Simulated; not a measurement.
Reaction: C2H5N (SMILES C1CN1) → C2H4N (SMILES C1C[N]1, doublet) + H (doublet) (the H-N bond breaks)
Each species at its own B3LYP-D3(BJ)/def2-TZVP minimum.

Total energies in hartree. UHF or UKS for unpaired electrons; spin-orbit terms are left out. Correlated methods leave the cores frozen. No relativity. For partners of very few electrons the exact lower level stands in for a higher one.

| species | HF/cc-pVTZ | CCSD(T)/cc-pVTZ | HF/cc-pVQZ | CCSD(T)/cc-pVQZ | CCSD(T)/cc-pVDZ | CCSDT(Q)/cc-pVDZ |
|---|---|---|---|---|---|---|
| 1: C2H5N (SMILES C1NC1) | -133.08993 | -133.68935 | -133.09931 | -133.73008 | -133.54656 | -133.54816 |
| 2: C2H4N (SMILES C1[N]C1, doublet) | -132.47643 | -133.03064 | -132.48541 | -133.06922 | -132.89672 | -132.89849 |
| 3: H (doublet) | -0.49981 | -0.49981 | -0.49995 | -0.49995 | -0.49928 | -0.49928 |

### Question
Work out the bond dissociation energy (electronic) in kJ/mol: take Hartree-Fock from cc-pVQZ, extrapolate the CCSD(T) correlation energy as X^-3 (X = 3, 4), and add CCSDT(Q) - CCSD(T) in cc-pVDZ. 1 hartree = 2625.5 kJ/mol.

### Answer

Species 1: correlation (64·(-0.63077) - 27·(-0.59942))/37 = -0.65365; step -0.00160; E1 = -133.09931 + (-0.65365) + (-0.00160) = -133.75456
Species 2: correlation (64·(-0.58381) - 27·(-0.55421))/37 = -0.60541; step -0.00177; E2 = -132.48541 + (-0.60541) + (-0.00177) = -133.09259
Species 3: correlation (64·(0.00000) - 27·(0.00000))/37 = 0.00000; step +0.00000; E3 = -0.49995 + (0.00000) + (+0.00000) = -0.49995
-1·E1 +1·E2 +1·E3 = 0.16202 hartree = 425.4 kJ/mol.
